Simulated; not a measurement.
The same path of C₃H₂F₂O (8 atoms, charge 0, multiplicity 1) was run twice with different band settings. Lost on the way: C5–H8. Made: O6–H8.

Level of theory: UKS PBE-D4/STO-3G.

Relaxed end points:

```xyz
8
Properties=species:S:1:pos:R:3
F 0.656 -1.891 0.511
C 0.703 -0.520 0.312
F 1.985 -0.059 0.572
C -0.111 0.111 -0.873
C -0.935 0.677 0.052
O -0.356 0.216 1.284
H -0.020 0.082 -1.965
H -1.831 1.327 0.052
```

```xyz
8
Properties=species:S:1:pos:R:3
F 0.653 -1.710 0.618
C 0.496 -0.397 0.203
F 1.568 0.351 0.697
C -0.162 -0.018 -1.105
C -1.313 0.633 -0.660
O -0.855 0.196 0.938
H 0.231 -0.202 -2.112
H -0.524 1.090 1.366
```

Common settings: movable images 9; climbing image yes; spring 5.0 eV/Å²; start path through a guess of the saddle point; force threshold 0.05 eV/Å; iteration limit 60; end points relaxed.

| run | optimiser |
| --- | --- |
| 1 | quadratic models (default) |
| 2 | lbfgs |

**Question.** What does each run give, and how far can it be trusted?

**Answer.** Run 1: converged after 10 iterations, highest image 3.879 eV above the first end. Neighbouring images differ by up to 1.4 eV, so the band resolves the path poorly. A vibrational analysis at the climbing image gives one clearly imaginary mode, 1374i cm⁻¹: a first-order saddle point.
Run 2: converged after 53 iterations, highest image 3.879 eV above the first end. Neighbouring images differ by up to 1.2 eV, so the band resolves the path poorly. Another band between the same ends (9 images) ends at a top of the same energy, where a vibrational analysis finds 1 clearly imaginary mode.
The orbitals stay closed-shell, which can raise the energy where a bond breaks towards radicals; this wasn't checked here. Limits of this set-up: minimal basis.

Wall time of the runs: PBE-D4/STO-3G relaxation (2 runs, 8 atoms), 13 to 22 s each; PBE-D4/STO-3G vibrational analysis, 41 s; PBE-D4/STO-3G path search (2 runs, 8 atoms), 2 to 9.9 min each. They ran on one thread of Intel Xeon 6975P-C (Granite Rapids). Launch command: `dft run input.yaml --threads 1 --pin off --max-ram 2048MiB --backend cpu --events-out ev --progress --plain --runs-dir out`. Each time covers all that its run computed. The hosts were shared, and the program was a development build.
